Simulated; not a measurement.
Relaxation of C₃H₆N₂O (12 atoms, charge 0, multiplicity 1), to a largest force component of 0.02 eV/Å in at most 40 steps.

Level of theory: UKS PBE0/STO-3G.

```xyz
12
Properties=species:S:1:pos:R:3:forces:R:3
C -1.306 -2.069 0.797 -2.22 1.30 1.73
C -0.366 -1.312 0.353 -6.78 -6.05 2.52
N 0.513 -0.672 -0.042 8.38 4.88 -0.36
C 0.281 0.689 -0.448 -4.76 1.15 -2.24
N 1.434 1.358 -0.766 3.06 4.12 1.54
O -0.439 1.501 0.504 -1.67 -3.08 2.45
H -1.374 -3.082 0.577 -0.63 -2.18 -0.94
H -2.095 -1.550 1.377 0.70 -0.79 0.36
H -0.412 0.671 -1.306 -0.01 -0.33 -1.28
H 2.009 1.247 0.109 0.40 0.32 -0.25
H 1.893 0.792 -1.426 2.19 -1.79 -2.84
H -0.063 2.372 0.306 1.33 2.46 -0.68
```

Task: Where does it end, and by what steps?

Result: It did not converge within its limit. Limits of this set-up: minimal basis. After 39 steps the energy has fallen by 2.503 eV; H8 moved furthest, 1.02 Å. The start is strongly strained (largest force component 8 eV/Å).

```json
{"step": "0", "energy less start (eV)": "0.0000", "largest force component (eV/Å)": "8.382", "accepted": "yes"}
{"step": "2", "energy less start (eV)": "-2.2890", "largest force component (eV/Å)": "0.787", "accepted": "yes"}
{"step": "4", "energy less start (eV)": "-2.3989", "largest force component (eV/Å)": "0.877", "accepted": "yes"}
{"step": "6", "energy less start (eV)": "-2.3866", "largest force component (eV/Å)": "0.894", "accepted": "no"}
{"step": "8", "energy less start (eV)": "-2.4600", "largest force component (eV/Å)": "0.409", "accepted": "yes"}
{"step": "10", "energy less start (eV)": "-2.4689", "largest force component (eV/Å)": "0.226", "accepted": "yes"}
{"step": "12", "energy less start (eV)": "-2.4731", "largest force component (eV/Å)": "0.100", "accepted": "yes"}
{"step": "14", "energy less start (eV)": "-2.4526", "largest force component (eV/Å)": "1.018", "accepted": "no"}
{"step": "16", "energy less start (eV)": "-2.4731", "largest force component (eV/Å)": "0.580", "accepted": "no"}
{"step": "18", "energy less start (eV)": "-2.4804", "largest force component (eV/Å)": "0.205", "accepted": "yes"}
{"step": "20", "energy less start (eV)": "-2.4825", "largest force component (eV/Å)": "0.136", "accepted": "yes"}
{"step": "22", "energy less start (eV)": "-2.4858", "largest force component (eV/Å)": "0.115", "accepted": "yes"}
{"step": "24", "energy less start (eV)": "-2.4887", "largest force component (eV/Å)": "0.284", "accepted": "yes"}
{"step": "26", "energy less start (eV)": "-2.4916", "largest force component (eV/Å)": "0.101", "accepted": "yes"}
{"step": "28", "energy less start (eV)": "-2.4935", "largest force component (eV/Å)": "0.099", "accepted": "yes"}
{"step": "30", "energy less start (eV)": "-2.4878", "largest force component (eV/Å)": "0.272", "accepted": "no"}
{"step": "32", "energy less start (eV)": "-2.4968", "largest force component (eV/Å)": "0.179", "accepted": "yes"}
{"step": "34", "energy less start (eV)": "-2.4999", "largest force component (eV/Å)": "0.087", "accepted": "yes"}
{"step": "36", "energy less start (eV)": "-2.5019", "largest force component (eV/Å)": "0.095", "accepted": "yes"}
{"step": "38", "energy less start (eV)": "-2.5032", "largest force component (eV/Å)": "0.106", "accepted": "yes"}
{"step": "39", "energy less start (eV)": "-2.4995", "largest force component (eV/Å)": "0.251", "accepted": "no"}
```

```xyz
12
Properties=species:S:1:pos:R:3
C -1.375 -1.968 1.006
C -0.462 -1.257 0.377
N 0.515 -0.709 -0.206
C 0.284 0.750 -0.745
N 1.567 1.516 -0.650
O -0.795 1.432 -0.095
H -2.057 -2.619 0.454
H -1.478 -1.928 2.095
H 0.007 0.628 -1.818
H 2.012 1.202 0.255
H 2.198 1.087 -1.375
H -0.340 1.811 0.736
```

Run time: 2.9 min on 1 thread of Intel(R) Xeon(R) Platinum 8259CL CPU @ 2.50GHz (Skylake/Cascade Lake), on a shared host, peak memory 0.17 GiB.
